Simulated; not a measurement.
## Cubic perovskite BaSnO₃: elastic constant C44 by level of theory

No measured value is used here.

```csv
level (code),value (GPa),cell (Å³/atom)
LDA,99.9,13.61
PBE,89.7,14.56
PBEsol,94.7,14.01
r²SCAN,104,14.10
HSE06,104,14.00
PBE0,104,13.99
```

Each level is taken at its own relaxed cell. Cutoffs differ between the levels. The program's density-functional and Hartree–Fock values are scalar-relativistic unless marked +SOC, with PAW data made under PBE.

The program is a quantum-chemistry and plane-wave code.
